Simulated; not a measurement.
Reaction: C2H4N (SMILES [CH]1CN1, doublet) → C2H4N (SMILES [CH]=NC, doublet)
Each species at its own B3LYP-D3(BJ)/def2-TZVP minimum.

Total energies in hartree. Open shells are spin-unrestricted; no spin-orbit coupling. Correlated methods leave the cores frozen. No relativity. The UHF reference of C2H4N ([CH]=NC, doublet) is spin-contaminated (<S^2> up to 0.07 over the pure value in the sets run).

| species | HF/cc-pVTZ | CCSD(T)/cc-pVTZ | HF/cc-pVQZ | CCSD(T)/cc-pVQZ | CCSD(T)/cc-pVDZ | CCSDT(Q)/cc-pVDZ |
|---|---|---|---|---|---|---|
| 1: C2H4N (SMILES [CH]1CN1, doublet) | -132.44916 | -133.01189 | -132.45850 | -133.05161 | -132.87527 | -132.87709 |
| 2: C2H4N (SMILES [CH]=NC, doublet) | -132.47873 | -133.04213 | -132.48824 | -133.08148 | -132.90798 | -132.91038 |

Question: Work out the isomerisation energy (electronic) in kcal/mol: take Hartree-Fock from cc-pVQZ, extrapolate the CCSD(T) correlation energy as X^-3 (X = 3, 4), and add CCSDT(Q) - CCSD(T) in cc-pVDZ. 1 hartree = 627.51 kcal/mol.

Answer: 
Species 1: correlation (64·(-0.59311) - 27·(-0.56273))/37 = -0.61528; step -0.00182; E1 = -132.45850 + (-0.61528) + (-0.00182) = -133.07560
Species 2: correlation (64·(-0.59324) - 27·(-0.56340))/37 = -0.61502; step -0.00240; E2 = -132.48824 + (-0.61502) + (-0.00240) = -133.10566
-1·E1 +1·E2 = -0.03006 hartree = -18.9 kcal/mol.
